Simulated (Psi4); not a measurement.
Intended: C3H6Cl (SMILES [CH2-]CCCl), charge -1, singlet, at the geometry of the source list (a gas-phase anion, which may not be bound at this level), Psi4 with CCSD/STO-3G.

The Psi4 input:
```
memory 2 GB

molecule mol {
1 -1
C 
C  1 1.525567
C  1 1.515936 2 110.983430
H  1 1.094172 3 109.102127 2 121.749770
H  1 1.094172 4 106.937262 3 -117.871662
Cl 3 1.788585 1 111.727794 4 -58.250230
H  2 1.093797 1 111.172266 4 178.798784
H  2 1.093797 7 107.969608 1 -122.194823
H  3 1.091496 1 111.137132 4 61.205698
H  3 1.091496 9 108.613299 1 -122.558483
}

set basis sto-3g
set reference rhf

energy('ccsd')
print_variables()
```

Output, abridged:

```
Traceback (most recent call last):
  File "psi4", line 375, in <module>
  File "<string>", line 15, in <module>
  File "site-packages/psi4/driver/molutil.py", line 285, in geometry
  File "site-packages/qcelemental/molparse/from_string.py", line 263, in from_string
  File "site-packages/qcelemental/molparse/from_string.py", line 257, in from_string
  File "site-packages/qcelemental/molparse/from_string.py", line 218, in parse_as_psi4_ish

qcelemental.exceptions.MoleculeFormatError: Unprocessable Molecule remnants under [psi4, xyz, xyz+, psi4+]:
1 -1

Printing out the relevant lines from the Psithon --> Python processed input file:
    from psi4.driver.wrapper_database import database, db, DB_RGT, DB_RXN
    from psi4.driver.wrapper_autofrag import auto_fragments
    psi4_io = core.IOManager.shared_object()
    core.set_memory_bytes(2000000000)

--> mol = geometry("""
    1 -1
    C
    C  1 1.525567
    C  1 1.515936 2 110.983430
    H  1 1.094172 3 109.102127 2 121.749770

!------------------------------------------------------------------!
!                                                                  !
!  Unprocessable Molecule remnants under [psi4, xyz, xyz+, psi4+]: !
! 1 -1                                                             !
!                                                                  !
!------------------------------------------------------------------!
```

Q: Why isn't this the intended calculation, and what should change?

A: Charge and multiplicity are swapped. The program stops before any SCF cycle: `qcelemental.exceptions.MoleculeFormatError: Unprocessable Molecule remnants under [psi4, xyz, xyz+, psi4+]:`. Mend: -1 1.
```diff
 molecule mol {
-1 -1
+-1 1
 C
```
The mended run converges to -570.22798 Eh.
